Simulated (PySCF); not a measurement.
Species: C₄H₉O₂ (doublet state).
SMILES with atom numbers: `[CH3:1][C@H:2]([OH:3])[CH:4][CH2:5][OH:6]` (hydrogens: H7, H8, H9 on C1; H10 on C2; H11 on O3; H12 on C4; H13, H14 on C5; H15 on O6)

Structure used (GFN2-xTB), in Å, numbered top down from 1:
```
atom  x, y, z in Å
C1    -1.936    0.307   -0.388
C2    -0.566    0.359    0.279
O3     0.100    1.604   -0.008
C4     0.289   -0.794   -0.099
C5     1.649   -0.954    0.463
O6     2.043    0.044    1.362
H7    -2.474   -0.580   -0.066
H8    -1.829    0.276   -1.472
H9    -2.512    1.188   -0.118
H10   -0.686    0.401    1.372
H11    0.188    1.685   -0.965
H12   -0.026   -1.476   -0.867
H13    1.732   -1.910    1.007
H14    2.382   -1.022   -0.369
H15    1.641    0.879    1.077
```

The hyperfine couplings belong to this conformer and change with its torsions.

Computed, not measured: PySCF 2.14.0, UKS B3LYP, pcH-1 on C H O, non-relativistic, mean-field spin-orbit, GIAO. Geometry: GFN2-xTB, one conformer, isolated molecule. The geometry wasn't refined by DFT: couplings that depend on bond lengths, twists or pyramidal angles can differ widely from those at the functional's own minimum. No stability test was run, so a lower SCF solution isn't excluded.

(1) What is the g tensor, term by term?

(2) At 9.79 GHz, how far is the centre of the isotropic spectrum from where a free electron (g = 2.002319) resonates?

(3) What effective moment and Curie constant follow for a powder?

(4) How much does each term add to the isotropic shift?

(5) In a frozen sample, at which fields do the three g values resonate at 9.5, 34, 94 and 263 GHz (hyperfine left aside), and which band first spreads them over more than twice a line width of 0.3 mT?

Results:

(1) 
| Δg (ppm) | 1 | 2 | 3 |
| --- | --- | --- | --- |
| relativistic mass correction | -150 | -150 | -150 |
| gauge correction | 9 | 47 | 26 |
| orbital Zeeman/spin–orbit | -100 | 63 | 714 |
| total | -241 | -39 | 591 |

So g = 2.00208, 2.00228, 2.00291 and g_iso = 2.00242; the tensor is rhombic: the two nearest values differ by 24 % of g3 − g1. Axes: g2 points within 6° of the C4–C5 bond.

(2) B = hν/(g μB) with μB/h = 13.99624 MHz/mT gives 349.33 mT for the free electron and 349.31 mT at g_iso, 0.02 mT lower.

(3) With the mean of g² = 4.0097 and S(S+1) = 0.75: μ_eff = √(⟨g²⟩S(S+1)) = 1.734 μB and χT = 0.12505·⟨g²⟩·S(S+1) = 0.376 cm³ K/mol (cgs; spin-Hamiltonian part alone).

(4) The orbital-Zeeman/spin–orbit term 226, the mass correction -150 and the gauge correction 27 ppm, for a total of 104 ppm. The orbital-Zeeman/spin–orbit term is the largest in size. The mass correction is the same along every axis, so the anisotropy comes from the other two: their spans along these axes are 38 (gauge) and 813 ppm (orbital Zeeman/spin–orbit).

(5) 
```json
{"band": "X", "GHz": "9.5", "B(g3) mT": "338.88", "B(g2) mT": "338.99", "B(g1) mT": "339.02", "spread mT": "0.14"}
{"band": "Q", "GHz": "34.0", "B(g3) mT": "1212.85", "B(g2) mT": "1213.23", "B(g1) mT": "1213.35", "spread mT": "0.50"}
{"band": "W", "GHz": "94.0", "B(g3) mT": "3353.16", "B(g2) mT": "3354.22", "B(g1) mT": "3354.56", "spread mT": "1.39"}
{"band": "J", "GHz": "263.0", "B(g3) mT": "9381.73", "B(g2) mT": "9384.68", "B(g1) mT": "9385.62", "spread mT": "3.89"}
```

The spread grows in proportion to the frequency. W band is the first where it exceeds 0.6 mT.

Largest spin populations (Mulliken): C4 (+0.99) and C5 (-0.08). C4 is the only atom above +0.15. The positive populations add up to 1.18 and the negative ones to -0.18, together 2S = 1. The angles at C4 add up to 359.7°, so it is planar; its axial dipolar tensor and the negative coupling of its proton fit spin in a p orbital normal to that plane.

The HOMO–LUMO gaps are 6.46 eV among the α and 5.33 eV among the β orbitals.

On Arm Neoverse V2, one thread, shared host, this took 44 s wall (with the writing of density and orbital grids) and 0.88 GiB of memory at its peak.
